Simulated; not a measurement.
C4H6F2 can be A, `C/C=C(\F)CF`, or B, `C[C@@]1(F)C[C@H]1F`.

Gas-phase electronic energies from the program, PBE0-D4/def2-TZVP geometries. CCSD(T)/CBS adds triple-zeta CCSD(T) − MP2 to the extrapolated MP2 energy (def2 sets, frozen cores). DFT in def2-TZVPP. B3LYP here is the variant with VWN-RPA as its local correlation; programs differ in this. Each species was taken in one conformer, which may not be the lowest.

A:

```xyz
12

C    -0.225   -1.281    1.468
C     0.021   -0.677    0.130
C    -0.013    0.613   -0.143
F    -0.285    1.536    0.801
C     0.221    1.285   -1.452
F     0.500    0.367   -2.432
H    -0.439   -0.521    2.219
H    -1.069   -1.975    1.432
H     0.645   -1.856    1.800
H     0.249   -1.327   -0.707
H    -0.668    1.855   -1.746
H     1.064    1.981   -1.371
```

B:

Z-matrix (Å, degrees):
```
C
C 1 1.490
H 1 1.092 2 110.3
H 1 1.092 2 110.1 3 120.1
H 1 1.090 2 110.4 3 -120.4
F 2 1.372 1 112.5 3 -63.5
C 2 1.499 1 122.1 3 80.7
C 2 1.482 1 122.4 3 153.5
H 7 1.083 2 118.5 1 -142.0
H 7 1.083 2 116.7 1 3.9
F 8 1.362 2 118.8 1 -2.9
H 8 1.084 2 118.5 1 139.7
```

Q: Which isomer does CCSD(T)/CBS put lower? Give the gap. (An estimate is asked.)

A: the program gave: A, by 8.7 kcal/mol.

Q: Give E(B) − E(A) in kcal/mol with B3LYP-D4, HF/def2-TZVPP, PBE-D4, r2SCAN-D4, CCSD(T)/def2-TZVPP, B3LYP, CCSD/def2-TZVPP. (Best estimate.)

A: the program gave: B3LYP-D4 10.5, HF/def2-TZVPP 11.4, PBE-D4 7.2, r2SCAN-D4 7.2, CCSD(T)/def2-TZVPP 8.6, B3LYP 10.8, CCSD/def2-TZVPP 8.5. None reverses the order clearly.

Largest T1 diagnostic: 0.011.

From PBE to PBE0 (25 % exact exchange), in def2-TZVPP and without D4, E(B) − E(A) moves by −1.5 kcal/mol. In def2-TZVPP, CCSD(T) changes the Hartree–Fock value by −2.7 kcal/mol (the triples alone add +0.2 kcal/mol) and MP2 changes it by −4.5 kcal/mol.

Wall times of runs on species here (12 atoms): PBE-D4/def2-TZVPP single point (2 runs), 2.8 to 4.2 s each; PBE0-D4/def2-TZVPP single point (2 runs), 3.1 to 4.9 s each; B3LYP-D4/def2-TZVPP single point (2 runs), 5.5 to 8 s each; PBE0-D4/def2-TZVP relaxation (2 runs), 28 to 33 s each; PBE0-D4/def2-TZVP vibrational analysis, 4.8 min; CCSD(T)/def2-TZVPP single point (2 runs), 5.3 to 8.4 min each. They ran on 4 threads of Arm Neoverse V1 (where recorded). Some hosts were shared, and the program was a development build.
